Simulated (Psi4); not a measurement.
# B3LYP/cc-pVTZ run of MgCl2 (SMILES [Cl][Mg][Cl]), part 2 of 2

Psi4 1.11.

### 3 The triplet: energy and gradient at UB3LYP/cc-pVTZ

cl2mg.xyz reads:

```xyz
3
Cl2Mg
Cl     0.464200     2.042800     0.469200
Mg    -0.005100    -0.021200    -0.004700
Cl    -0.470100    -2.086400    -0.477600
```

run.py reads:

```python
import psi4

psi4.set_memory('1600 MB')
psi4.set_num_threads(1)
psi4.set_output_file('psi4.out', False)

with open('cl2mg.xyz') as f:
    atoms = ''.join(f.readlines()[2:])
geom = psi4.geometry('0 3\n' + atoms + 'symmetry c1')

psi4.set_options({
    'reference': 'uks',
    'puream': True,
    'e_convergence': 1e-09,
    'd_convergence': 1e-08,
    'scf_type': 'pk',
    'dft_radial_points': 99,
    'dft_spherical_points': 590,
    'maxiter': 100,
})

e, wfn = psi4.gradient("b3lyp/cc-pVTZ", return_wfn=True)
psi4.oeprop(wfn, "MULLIKEN_CHARGES", "QUADRUPOLE", "LOWDIN_CHARGES", title="B3LYP")
print('gradient / Eh bohr^-1')
print(e.np.round(6))
print(f'energy = {wfn.energy():.10f} Eh')
for k, v in sorted(psi4.core.scalar_variables().items()):
    print(f'{k:45s} {v:18.10f}')
```

Launch:

```sh
$ python run.py
```

psi4.out:

```text
Psi4 1.11 release

gradient() will perform analytic gradient computation.

   => Loading Basis Set <=

    Name: CC-PVTZ
    Role: ORBITAL
    Keyword: BASIS

         ---------------------------------------------------------
                                   SCF
                              UKS Reference
                        1 Threads,   1525 MiB Core
         ---------------------------------------------------------

  ==> Geometry <==

    Molecular point group: c1
    Full point group: Cs

    Geometry (in Angstrom), charge = 0, multiplicity = 3:

       Center              X                  Y                   Z               Mass
    ------------   -----------------  -----------------  -----------------  -----------------
         CL           0.577728139066     2.090727519824    -0.000000000000    34.968852682000
         MG          -0.001642120599     0.000452465622     0.000000000000    23.985041697000
         CL          -0.576601812978    -2.091037864773     0.000000000000    34.968852682000

  Running in c1 symmetry.

  Rotational constants: A = 180387.43495  B =      0.05123  C =      0.05123 [cm^-1]
  Rotational constants: A = 5407879251.53098  B =   1535.87020  C =   1535.86977 [MHz]
  Nuclear repulsion =  134.789972260896889

  Charge       = 0
  Multiplicity = 3
  Electrons    = 46
  Nalpha       = 24
  Nbeta        = 22

  ==> Algorithm <==

  SCF Algorithm Type is PK.
  DIIS enabled.
  MOM disabled.
  Fractional occupation disabled.
  Guess Type is SAD.
  Energy threshold   = 1.00e-09
  Density threshold  = 1.00e-08
  Integral threshold = 1.00e-12

  ==> Primary Basis <==

  Basis Set: CC-PVTZ
    Blend: CC-PVTZ
    Number of shells: 36
    Number of basis functions: 102
    Number of Cartesian functions: 117
    Spherical Harmonics?: true
    Max angular momentum: 3

  ==> DFT Potential <==

   => LibXC <=

    Version 7.1.2

   => Composite Functional: B3LYP <=

    B3LYP Hyb-GGA Exchange-Correlation Functional

    Deriv               =              1
    GGA                 =           TRUE
    Meta                =          FALSE

    Exchange Hybrid     =           TRUE
    MP2 Hybrid          =          FALSE

   => Exchange Functionals <=

    0.0800   Slater exchange
    0.7200         Becke 88

   => Exact (HF) Exchange <=

    0.2000               HF

   => Correlation Functionals <=

    0.1900   Vosko, Wilk & Nusair (VWN5_RPA)
    0.8100   Lee, Yang & Parr

   => LibXC Density Thresholds  <==

    XC_HYB_GGA_XC_B3LYP:  1.00E-15

   => Molecular Quadrature <=

    Radial Scheme          =       TREUTLER
    Pruning Scheme         =           NONE
    Nuclear Scheme         =       TREUTLER

    Blocking Scheme        =         OCTREE
    BS radius alpha        =              1
    Pruning alpha          =              1
    Radial Points          =             99
    Spherical Points       =            590
    Total Points           =         168255
    Total Blocks           =           1446
    Max Points             =            256
    Max Functions          =            102
    Weights Tolerance      =       1.00E-15

  ==> Integral Setup <==

  Using in-core PK algorithm.
   Calculation information:
      Number of atoms:                   3
      Number of AO shells:              36
      Number of primitives:            192
      Number of atomic orbitals:       117
      Number of basis functions:       102

      Integral cutoff                 1.00e-12
      Number of threads:                 1

  Performing in-core PK
  Using 27599262 doubles for integral storage.
  We computed 201277 shell quartets total.
  Whereas there are 222111 unique shell quartets.

  ==> DiskJK: Disk-Based J/K Matrices <==

    J tasked:                  Yes
    K tasked:                  Yes
    wK tasked:                  No
    Memory [MiB]:              825
    Schwarz Cutoff:          1E-12

  Cached 50.0% of DFT collocation blocks in 0.193 [GiB].

  Minimum eigenvalue in the overlap matrix is 1.0399850422E-03.
  Reciprocal condition number of the overlap matrix is 2.4738899214E-04.
    Using symmetric orthogonalization.

  ==> Pre-Iterations <==

  SCF Guess: Superposition of Atomic Densities via on-the-fly atomic UHF (no occupation information).

   -------------------------
    Irrep   Nso     Nmo
   -------------------------
     A        102     102
   -------------------------
    Total     102     102
   -------------------------

  ==> Iterations <==

                        Total Energy        Delta E     RMS |[F,P]|

   @UKS iter SAD: -1120.26787661491448   -1.12027e+03   0.00000e+00
   @UKS iter   1: -1120.46011022092603   -1.92234e-01   3.76638e-03 ADIIS/DIIS
   @UKS iter   2: -1120.48360802891648   -2.34978e-02   3.04665e-03 ADIIS/DIIS
   @UKS iter   3: -1120.52951876759789   -4.59107e-02   1.43925e-04 ADIIS/DIIS
   @UKS iter   4: -1120.52958682959184   -6.80620e-05   6.79851e-05 DIIS
   @UKS iter   5: -1120.52833634232388    1.25049e-03   3.66894e-04 ADIIS/DIIS
   @UKS iter   6: -1120.52962831186210   -1.29197e-03   1.04550e-05 DIIS
   @UKS iter   7: -1120.52962914906220   -8.37200e-07   3.88862e-06 DIIS
   @UKS iter   8: -1120.52962924246458   -9.34024e-08   2.68867e-07 DIIS
   @UKS iter   9: -1120.52962924316648   -7.01903e-10   4.70901e-08 DIIS
   @UKS iter  10: -1120.52962924323424   -6.77574e-11   1.84016e-08 DIIS
   @UKS iter  11: -1120.52962924325948   -2.52385e-11   1.38969e-08 DIIS
   @UKS iter  12: -1120.52962924327471   -1.52340e-11   8.47122e-09 DIIS
  Energy and wave function converged.

  ==> Post-Iterations <==

   Electrons on quadrature grid:
      Nalpha   =   23.9999997074 ; deviation = -2.926e-07
      Nbeta    =   21.9999997063 ; deviation = -2.937e-07
      Ntotal   =   45.9999994137 ; deviation = -5.863e-07

   @Spin Contamination Metric:   4.195470437E-03
   @S^2 Expected:                2.000000000E+00
   @S^2 Observed:                2.004195470E+00
   @S   Expected:                1.000000000E+00
   @S   Observed:                1.000000000E+00

    Orbital Energies [Eh]
    ---------------------

    Alpha Occupied:

       1A   -101.589680     2A   -101.589679     3A    -46.868154
       4A     -9.496251     5A     -9.496248     6A     -7.261151
       7A     -7.261149     8A     -7.251519     9A     -7.251517
      10A     -7.249688    11A     -7.249686    12A     -3.143137
      13A     -1.887276    14A     -1.887164    15A     -1.886966
      16A     -0.851553    17A     -0.848607    18A     -0.413360
      19A     -0.392549    20A     -0.392444    21A     -0.389787
      22A     -0.365877    23A     -0.362493    24A     -0.133391

    Alpha Virtual:

      25A     -0.039651    26A     -0.033846    27A      0.018772
      28A      0.058287    29A      0.067467    30A      0.070853
      31A      0.157907    32A      0.157940    33A      0.195240
      34A      0.206045    35A      0.212503    36A      0.218733
      37A      0.273503    38A      0.314730    39A      0.327623
      40A      0.352230    41A      0.365044    42A      0.384330
      43A      0.384361    44A      0.415757    45A      0.435504
      46A      0.449767    47A      0.454217    48A      0.461067
      49A      0.472702    50A      0.525583    51A      0.532785
      52A      0.550381    53A      0.683682    54A      0.697454
      55A      0.723980    56A      0.731717    57A      0.731717
      58A      0.734876    59A      0.769240    60A      0.769306
      61A      0.803932    62A      0.804064    63A      0.810651
      64A      0.816806    65A      1.062323    66A      1.127706
      67A      1.140483    68A      1.151180    69A      1.258154
      70A      1.764822    71A      1.868317    72A      1.868948
      73A      1.875176    74A      1.875352    75A      1.922636
      76A      1.941243    77A      1.988965    78A      2.007523
      79A      2.020983    80A      2.031219    81A      2.031559
      82A      2.035583    83A      2.035628    84A      2.038553
      85A      2.042195    86A      2.044030    87A      2.140678
      88A      2.140875    89A      2.175963    90A      2.197158
      91A      2.199364    92A      2.221185    93A      2.224011
      94A      2.230178    95A      2.248801    96A      2.400601
      97A      2.588486    98A      2.605885    99A      2.767956
     100A      2.938825   101A      5.087183   102A      5.186244

    Beta Occupied:

       1A   -101.585391     2A   -101.585390     3A    -46.866523
       4A     -9.491980     5A     -9.491978     6A     -7.249389
       7A     -7.249387     8A     -7.247546     9A     -7.247545
      10A     -7.247125    11A     -7.247124    12A     -3.140095
      13A     -1.885466    14A     -1.885112    15A     -1.884693
      16A     -0.822257    17A     -0.818762    18A     -0.399416
      19A     -0.379117    20A     -0.356727    21A     -0.353877
      22A     -0.324394

    Beta Virtual:

      23A     -0.296287    24A     -0.067813    25A     -0.011542
      26A     -0.010641    27A      0.020319    28A      0.072445
      29A      0.079679    30A      0.081656    31A      0.186602
      32A      0.186706    33A      0.211208    34A      0.211628
      35A      0.222677    36A      0.228156    37A      0.280757
      38A      0.331257    39A      0.332822    40A      0.371168
      41A      0.372307    42A      0.406384    43A      0.407138
      44A      0.422112    45A      0.451839    46A      0.476251
      47A      0.477085    48A      0.483105    49A      0.483232
      50A      0.545603    51A      0.547225    52A      0.569993
      53A      0.703839    54A      0.704006    55A      0.734152
      56A      0.749974    57A      0.770105    58A      0.770105
      59A      0.789395    60A      0.789427    61A      0.818411
      62A      0.818616    63A      0.820504    64A      0.822328
      65A      1.079003    66A      1.138513    67A      1.164020
      68A      1.165640    69A      1.267081    70A      1.775804
      71A      1.889289    72A      1.889977    73A      1.896604
      74A      1.897296    75A      1.947835    76A      1.948512
      77A      2.015211    78A      2.015945    79A      2.036018
      80A      2.048455    81A      2.056869    82A      2.056973
      83A      2.060958    84A      2.061599    85A      2.061614
      86A      2.061725    87A      2.159365    88A      2.159981
      89A      2.201810    90A      2.201813    91A      2.224959
      92A      2.225474    93A      2.230853    94A      2.252682
      95A      2.253748    96A      2.412349    97A      2.612248
      98A      2.613658    99A      2.776813   100A      2.948665
     101A      5.098003   102A      5.196095

    Final Occupation by Irrep:
              A
    DOCC [    22 ]
    SOCC [     2 ]
    NA   [    24 ]
    NB   [    22 ]

  @UKS Final Energy: -1120.52962924327471

   => Energetics <=

    Nuclear Repulsion Energy =            134.7899722608968887
    One-Electron Energy =               -1818.5302081718618865
    Two-Electron Energy =                 622.0138605695784690
    DFT Exchange-Correlation Energy =     -58.8032539018879490
    Empirical Dispersion Energy =           0.0000000000000000
    VV10 Nonlocal Energy =                  0.0000000000000000
    Total Energy =                      -1120.5296292432747123

  UHF NO Occupations:
  HONO-2 :   22  A 1.9987325
  HONO-1 :   23  A 1.0000000
  HONO-0 :   24  A 1.0000000
  LUNO+0 :   25  A 0.0012675
  LUNO+1 :   26  A 0.0002855
  LUNO+2 :   27  A 0.0002597
  LUNO+3 :   28  A 0.0000825

Computation Completed

Properties will be evaluated at   0.000000,   0.000000,   0.000000 [a0]

Properties computed using the SCF density matrix

 Multipole Moments:

 ------------------------------------------------------------------------------------
     Multipole            Electronic (a.u.)      Nuclear  (a.u.)        Total (a.u.)
 ------------------------------------------------------------------------------------

 L = 1.  Multiply by 2.5417464519 to convert [e a0] to [Debye]
 Dipole X            :          0.0046844           -0.0010543            0.0036301
 Dipole Y            :         -0.0012917            0.0002905           -0.0010012
 Dipole Z            :          0.0000000            0.0000000            0.0000000
 Magnitude           :                                                    0.0037656

 ------------------------------------------------------------------------------------

	total time  =         26 seconds =       0.43 minutes

         ------------------------------------------------------------
                                   SCF GRAD
         ------------------------------------------------------------

  ==> Geometry <==

    Molecular point group: c1
    Full point group: Cs

    Geometry (in Angstrom), charge = 0, multiplicity = 3:

       Center              X                  Y                   Z               Mass
    ------------   -----------------  -----------------  -----------------  -----------------
         CL           0.577728139066     2.090727519824    -0.000000000000    34.968852682000
         MG          -0.001642120599     0.000452465622     0.000000000000    23.985041697000
         CL          -0.576601812978    -2.091037864773     0.000000000000    34.968852682000

  Nuclear repulsion =  134.789972260896889

  ==> Basis Set <==

  Basis Set: CC-PVTZ
    Blend: CC-PVTZ
    Number of shells: 36
    Number of basis functions: 102
    Number of Cartesian functions: 117
    Spherical Harmonics?: true
    Max angular momentum: 3

  ==> DirectJKGrad: Integral-Direct SCF Gradients <==

    Gradient:                    1
    J tasked:                  Yes
    K tasked:                  Yes
    wK tasked:                  No
    Integrals threads:           1
    Schwarz Cutoff:          1E-12

  ==> DFT Potential <==

   => LibXC <=

    Version 7.1.2

   => Composite Functional: B3LYP <=

    B3LYP Hyb-GGA Exchange-Correlation Functional

    Deriv               =              1
    GGA                 =           TRUE
    Meta                =          FALSE

    Exchange Hybrid     =           TRUE
    MP2 Hybrid          =          FALSE

   => Exchange Functionals <=

    0.0800   Slater exchange
    0.7200         Becke 88

   => Exact (HF) Exchange <=

    0.2000               HF

   => Correlation Functionals <=

    0.1900   Vosko, Wilk & Nusair (VWN5_RPA)
    0.8100   Lee, Yang & Parr

   => LibXC Density Thresholds  <==

    XC_HYB_GGA_XC_B3LYP:  1.00E-15

   => Molecular Quadrature <=

    Radial Scheme          =       TREUTLER
    Pruning Scheme         =           NONE
    Nuclear Scheme         =       TREUTLER

    Blocking Scheme        =         OCTREE
    BS radius alpha        =              1
    Pruning alpha          =              1
    Radial Points          =             99
    Spherical Points       =            590
    Total Points           =         168255
    Total Blocks           =           1446
    Max Points             =            256
    Max Functions          =            102
    Weights Tolerance      =       1.00E-15

  -Total Gradient:
     Atom            X                  Y                   Z
    ------   -----------------  -----------------  -----------------
       1       -0.012745400020    -0.045822580099     0.000000000000
       2        0.000179686137    -0.000049987895     0.000000000000
       3        0.012566005887     0.045872487202     0.000000000000

	total time  =         53 seconds =       0.88 minutes

Properties will be evaluated at   0.000000,   0.000000,   0.000000 [a0]

Properties computed using the B3LYP density matrix

 Multipole Moments:

 ------------------------------------------------------------------------------------
     Multipole            Electronic (a.u.)      Nuclear  (a.u.)        Total (a.u.)
 ------------------------------------------------------------------------------------

 L = 1.  Multiply by 2.5417464519 to convert [e a0] to [Debye]
 Dipole X            :          0.0046844           -0.0010543            0.0036301
 Dipole Y            :         -0.0012917            0.0002905           -0.0010012
 Dipole Z            :          0.0000000            0.0000000            0.0000000
 Magnitude           :                                                    0.0037656

 L = 2.  Multiply by 1.3450342976 to convert [e a0^2] to [Debye ang]
 Quadrupole XX       :        -67.7334510           40.4462483          -27.2872027
 Quadrupole XY       :       -147.4295473          146.5231216           -0.9064257
 Quadrupole XZ       :          0.0000000           -0.0000000            0.0000000
 Quadrupole YY       :       -561.1268938          530.8062116          -30.3206822
 Quadrupole YZ       :         -0.0000000           -0.0000000           -0.0000000
 Quadrupole ZZ       :        -28.4318453            0.0000000          -28.4318453
 Traceless XX        :        151.3639457         -149.9712383            1.3927073
 Traceless YY        :       -342.0294971          340.3887250           -1.6407722
 Traceless ZZ        :        190.6655515         -190.4174866            0.2480648

 ------------------------------------------------------------------------------------
  Mulliken Charges: (a.u.)
   Center  Symbol    Alpha    Beta     Spin     Total
       1    CL     8.79204  8.26123  0.53081 -0.05327
       2    MG     6.41592  5.47754  0.93838  0.10654
       3    CL     8.79204  8.26123  0.53081 -0.05327

   Total alpha = 24.00000, Total beta = 22.00000, Total charge =  0.00000

  Lowdin Charges: (a.u.)
   Center  Symbol    Alpha    Beta     Spin     Total
       1    CL     8.54231  8.00218  0.54013  0.45552
       2    MG     6.91539  5.99564  0.91975 -0.91103
       3    CL     8.54230  8.00218  0.54013  0.45552

  Total alpha = 24.00000, Total beta = 22.00000, Total charge =  0.00000
```

Standard output:

```text
gradient / Eh bohr^-1
[[-1.2745e-02 -4.5823e-02  0.0000e+00]
 [ 1.8000e-04 -5.0000e-05  0.0000e+00]
 [ 1.2566e-02  4.5872e-02  0.0000e+00]]
energy = -1120.5296292433 Eh
CURRENT ENERGY                                  -1120.5296292433
CURRENT REFERENCE ENERGY                        -1120.5296292433
DD SOLVATION ENERGY                                 0.0000000000
DFT FUNCTIONAL TOTAL ENERGY                     -1120.5296292433
DFT TOTAL ENERGY                                -1120.5296292433
DFT VV10 ENERGY                                     0.0000000000
DFT XC ENERGY                                     -58.8032539019
GRID ELECTRONS ALPHA                               23.9999997074
GRID ELECTRONS BETA                                21.9999997063
GRID ELECTRONS TOTAL                               45.9999994137
NUCLEAR REPULSION ENERGY                          134.7899722609
ONE-ELECTRON ENERGY                             -1818.5302081719
PCM POLARIZATION ENERGY                             0.0000000000
PE ENERGY                                           0.0000000000
SCF ITERATION ENERGY                            -1120.5296292433
SCF ITERATIONS                                     12.0000000000
SCF TOTAL ENERGY                                -1120.5296292433
TWO-ELECTRON ENERGY                               622.0138605696
XC GRID RADIAL POINTS                              99.0000000000
XC GRID SPHERICAL POINTS                          590.0000000000
XC GRID TOTAL POINTS                           168255.0000000000
```

Wall time 80 s (1 thread of Intel Xeon Platinum 8488C (Sapphire Rapids), shared host); peak memory 0.99 GiB.

### 4 What came out

This closing draws on all 2 parts.

At B3LYP/cc-pVTZ:

| quantity | value |
| --- | --- |
| singlet: total energy | -1120.73182 Eh |
| singlet: dipole moment | 0.01 D |
| singlet: HOMO energy | -8.69 eV |
| singlet: LUMO energy | -2.06 eV |
| singlet: HOMO–LUMO gap | 6.64 eV |
| triplet: total energy | -1120.52963 Eh |
| triplet: dipole moment | 0.01 D |
| triplet: HOMO energy (highest over α and β) | -3.63 eV |
| triplet: ⟨S²⟩ | 2.004 |
| triplet: largest force on an atom | 2.446 eV/Å |
| vertical energy of the triplet above the singlet | 5.502 eV |

At this shape the triplet lies 5.50 eV (127 kcal/mol) above the singlet. Mulliken charges (singlet) run from -0.34 on Cl1 to +0.69 on Mg2; they depend strongly on the basis.
